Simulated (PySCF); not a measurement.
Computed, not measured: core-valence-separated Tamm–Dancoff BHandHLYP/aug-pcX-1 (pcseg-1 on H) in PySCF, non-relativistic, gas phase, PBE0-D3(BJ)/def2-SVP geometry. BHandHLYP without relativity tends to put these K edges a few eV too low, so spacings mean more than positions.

Main lines of an unknown, eV (oscillator strength): C K: 283.2 (0.080), 285.3 (0.009), 285.5 (0.016), 285.7 (0.020), 285.9 (0.015); O K: 528.5 (0.053). Listed: the first five lines at most of each edge with a tenth or more of its strongest line's intensity; roots within 0.03 eV on the same or equivalent atoms are summed. Only the lowest roots were sought, and the top ones are left out.

Question: Which candidate gives them?
A. `C[C@H]1CCOC1`
B. `C1CCOCC1`
C. `C(CC)CC=O`
D. `C(=C\C)/OCC`

Answer: C. 

- `CCCCC=O`: C K: 283.2 (0.080), 285.3 (0.009), 285.5 (0.016), 285.7 (0.020), 285.9 (0.015); O K: 528.5 (0.053). First C line listed at 283.2 eV, hole on the aldehyde carbon (1s→π*); first O line listed at 528.5 eV, hole on the aldehyde oxygen (1s→π*).
- `C/C=C/OCC`: C K: 283.3 (0.057), 284.5 (0.070), 285.4 (0.009), 285.5 (0.007), 285.6 (0.015); O K: 533.8 (0.016), 534.5 (0.019), 535.2 (0.004), 535.4 (0.003), 535.8 (0.009). First C line listed at 283.3 eV, hole on the alkene CH carbon (1s→π*); first O line listed at 533.8 eV, hole on the ether oxygen.
- `C1CCOCC1`: C K: 285.4 (0.032), 285.5 (0.017), 285.9 (0.071), 286.7 (0.054), 286.9 (0.008); O K: 534.0 (0.014), 534.3 (0.007), 534.5 (0.004), 535.0 (0.018), 535.3 (0.006). First C line listed at 285.4 eV, hole on the ring CH2 carbon; first O line listed at 534.0 eV, hole on the cyclic ether oxygen.
- `C[C@H]1CCOC1`: C K: 285.3 (0.009), 285.5 (0.016), 285.7 (0.018), 285.9 (0.027), 286.0 (0.028); O K: 534.0 (0.023), 534.1 (0.010), 534.6 (0.005), 534.9 (0.016), 535.2 (0.004). First C line listed at 285.3 eV, hole on the methyl carbon; first O line listed at 534.0 eV, hole on the cyclic ether oxygen.

One conformer each; other structures than these candidates weren't tested.

Shape of the structure used: `[CH3:1][CH2:2][CH2:3][CH2:4][CH:5]=[O:6]`: C1–C2–C3–C4 180°, C2–C3–C4–C5 -178°, C3–C4–C5–O6 1°.

Run times: 4 timed runs behind this (inputs of 16 atoms) took 21 to 66 s of wall time each, on one thread of AMD EPYC or Arm Neoverse V1 (where recorded). Some hosts were shared with other jobs, which can slow a run.
